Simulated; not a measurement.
Species: trifluoromethane, CHF$_{3}$ (charge 0, singlet). SMILES: FC(F)F

Atoms: C1, H2, F3, F4, F5. Bonds: C1-H2, C1-F3, C1-F4, C1-F5.

Optimised bond lengths (Å) and angles (degrees) at several levels: B3LYP-D3(BJ)/def2-TZVP with the program; PBE0/def2-TZVP with the program; MP2/def2-TZVP with the program.

```csv
coordinate,B3LYP-D3(BJ)/def2-TZVP,PBE0/def2-TZVP,MP2/def2-TZVP
C1-H2,1.090,[?],1.088
C1-F3,1.340,[?],1.334
H2-C1-F3,110.4,[?],110.4
F3-C1-F4,108.5,[?],108.5
```

**Question.** Some entries are withheld; supply them.

**Answer.** 
- C1-H2, PBE0/def2-TZVP: 1.093
- C1-F3, PBE0/def2-TZVP: 1.331
- H2-C1-F3, PBE0/def2-TZVP: 110.4
- F3-C1-F4, PBE0/def2-TZVP: 108.5
